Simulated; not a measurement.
`C=C(Cl)C(C)=O` + H₂ → `C=CC(C)=O` + HCl  (hydrogenolysis of a C–Cl bond)

Gas-phase electronic energies from the program, PBE0-D4/def2-TZVP geometries. CBS: MP2 limit from def2 TZ/QZ plus the TZ coupled-cluster correction, frozen cores. This one scheme is used for every species. Functionals use def2-TZVPP. One conformer a species, not always the lowest.

Is it downhill or uphill in electronic energy at CCSD(T)/CBS, and by how much? (An estimate is asked.)

Computed: Downhill: ΔE = -20.0 kcal/mol.

What do these levels give: r2SCAN-D4, ωB97M-V, B2PLYP, PBE, r2SCAN, HF/def2-TZVPP, SCS-MP2/def2-TZVPP, CCSD/def2-TZVPP, CCSD(T)/def2-TZVPP, MP2/def2-QZVPP, MP2/CBS(def2), CCSD/CBS(def2)? (Estimate.)

The calculation gave: r2SCAN-D4 -17.9, ωB97M-V -19.7, B2PLYP -20.6, PBE -18.4, r2SCAN -18.3, HF/def2-TZVPP -27.0, SCS-MP2/def2-TZVPP -19.8, CCSD/def2-TZVPP -22.2, CCSD(T)/def2-TZVPP -20.5, MP2/def2-QZVPP -18.2, MP2/CBS(def2) -18.0, CCSD/CBS(def2) -21.8 kcal/mol.

Largest T1 diagnostic among the species: 0.014.

In def2-TZVPP, CCSD(T) changes the Hartree–Fock value by +6.6 kcal/mol (the triples alone add +1.8 kcal/mol) and MP2 changes it by +8.5 kcal/mol. From PBE to PBE0 (25 % exact exchange), in def2-TZVPP and without D4, ΔE moves by −2.0 kcal/mol. The D4 term adds +2.3 kcal/mol with B3LYP and +1.2 kcal/mol with PBE0; it sums over pairs of atoms, weighted by their polarisabilities, and B3LYP, whose exchange is more repulsive, gets the larger term.

B3LYP here is the variant with VWN-RPA as its local correlation; programs differ in this.

Wall-clock times of runs on species here (2 to 11 atoms): CCSD(T)/def2-QZVPP single point (2 runs), 0.15 to 0.95 s each on 2 threads; CCSD(T)/def2-TZVPP single point (4 runs), 0.1 s to 3.9 min each on 2 to 4 threads. They ran on Arm Neoverse V1 or Arm Neoverse V2 (where recorded). Some hosts were shared with other jobs. The program was a development build.
